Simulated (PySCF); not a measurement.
**CHP (methylidynephosphane) at CCSDTQ/STO-6G**

Aim: the energy change on altering one bond length of CHP (methylidynephosphane) at CCSDTQ/STO-6G, from 2 runs. The job is set up through a Python script.

The results are computed with PySCF 2.14.0.

12 further runs of the same task are left out: 1 that didn't finish, 11 set aside as unsound or not needed.

### Step 1. The system as given

CHP has 3 atoms, charge 0, and is taken as a singlet. SMILES: `C#P`. The coordinates come from a GFN2-xTB relaxation.

Bond lengths: C1–P2 1.547 Å, C1–H3 1.056 Å. Angles: P2–C1–H3 179.7°.

### Step 2. A single-point energy at CCSDTQ/STO-6G

job.py reads:

```python
from pyscf import gto, cc

molecule = gto.M(
    atom=[
    ('C', (-0.137100, 0.059840, -0.066440)),
    ('P', (1.149220, -0.512680, 0.574210)),
    ('H', (-1.012120, 0.452840, -0.507770)),
],
    charge=0,
    verbose=3,
    basis='sto-6g',
    max_memory=1860,
)

myscf = molecule.RHF()
myscf.conv_tol = 1e-10
myscf.kernel()
if not myscf.converged:
    myscf = myscf.newton().run(myscf.mo_coeff, myscf.mo_occ)

mycc = cc.CCSDTQ(myscf, frozen=6)
mycc.kernel()
e_tot = mycc.e_tot
print('E = %.10f Eh' % e_tot)
```

Run with:

```sh
$ OMP_NUM_THREADS=1 python job.py
```

Output:

```text
converged SCF energy = -377.790570163136
_make_eris_incore_RCCSDTQ

WARN: A large `blksize` is being used, which may cause large memory consumption
      for storing contraction intermediates. If memory is sufficient, consider using
      `pyscf.cc.rccsdtq_highm.RCCSDTQ` instead.

RCCSDTQ converged
E(RCCSDTQ) = -377.9638812566283   E_corr = -0.1733110934923541
E_corr(same-spin) = -0.0205872813191726
E_corr(oppo-spin) = -0.152723812173181
E = -377.9638812566 Eh
```

Wall time 3.9 s (1 thread of Arm Neoverse V1, shared host); peak memory 0.12 GiB.

### Step 3. The distorted shape at the same level

calc.py reads:

```python
from pyscf import gto, cc

mol = gto.M(
    atom='''
C      0.071698    -0.035483     0.041281
P      2.502491    -1.117389     1.251934
H     -1.912630     0.855744    -0.959546
''',
    spin=0,
    basis='sto-6g',
    max_memory=1860,
    unit='bohr',
    verbose=3,
)

mf = mol.RHF()
mf.conv_tol = 1e-10
mf.kernel()
if not mf.converged:
    mf = mf.newton().run(mf.mo_coeff, mf.mo_occ)

mycc = cc.CCSDTQ(mf, frozen=6)
mycc.kernel()
e_tot = mycc.e_tot
print('E = %.10f Eh' % e_tot)
```

Run with:

```sh
$ OMP_NUM_THREADS=1 python calc.py
```

Output:

```text
converged SCF energy = -377.764660440873
_make_eris_incore_RCCSDTQ

WARN: A large `blksize` is being used, which may cause large memory consumption
      for storing contraction intermediates. If memory is sufficient, consider using
      `pyscf.cc.rccsdtq_highm.RCCSDTQ` instead.

RCCSDTQ converged
E(RCCSDTQ) = -377.9476492021563   E_corr = -0.182988761283724
E_corr(same-spin) = -0.0205541296558731
E_corr(oppo-spin) = -0.162434631627851
E = -377.9476492022 Eh
```

Run time: 3.9 s. Hardware: 1 thread of Arm Neoverse V1, shared host; peak memory 0.12 GiB.

### Step 4. Outcome

At CCSDTQ/STO-6G, 6 core orbitals frozen:

| quantity | value |
| --- | --- |
| first shape: total energy | -377.96388 Eh |
| first shape: dipole moment (Hartree–Fock density) | 0.01 D |
| first shape: HOMO energy (Hartree–Fock orbitals) | -7.17 eV |
| first shape: LUMO energy (Hartree–Fock orbitals) | 7.92 eV |
| first shape: HOMO–LUMO gap (Hartree–Fock orbitals) | 15.08 eV |
| first shape: correlation energy (6 core orbitals frozen) | -173.3 mEh |
| first shape: T1 diagnostic | 0.004 |
| distorted shape: total energy | -377.94765 Eh |
| distorted shape: dipole moment (Hartree–Fock density) | 0.20 D |
| distorted shape: HOMO energy (Hartree–Fock orbitals) | -7.08 eV |
| distorted shape: LUMO energy (Hartree–Fock orbitals) | 8.04 eV |
| distorted shape: HOMO–LUMO gap (Hartree–Fock orbitals) | 15.13 eV |
| distorted shape: correlation energy (6 core orbitals frozen) | -183.0 mEh |
| distorted shape: T1 diagnostic | 0.005 |
| energy change with the C1–H3 bond stretched from 1.056 to 1.267 Å | 0.442 eV |

What this shows: With the C1–H3 bond stretched from 1.056 to 1.267 Å the energy rises by 0.44 eV (10.2 kcal/mol). The first shape isn't relaxed at this level, so the change isn't measured from a minimum. The minimal basis adds a large error of its own. Mulliken charges (distorted shape) of the mean-field density run from -0.35 on C1 to +0.29 on P2; they depend strongly on the basis.
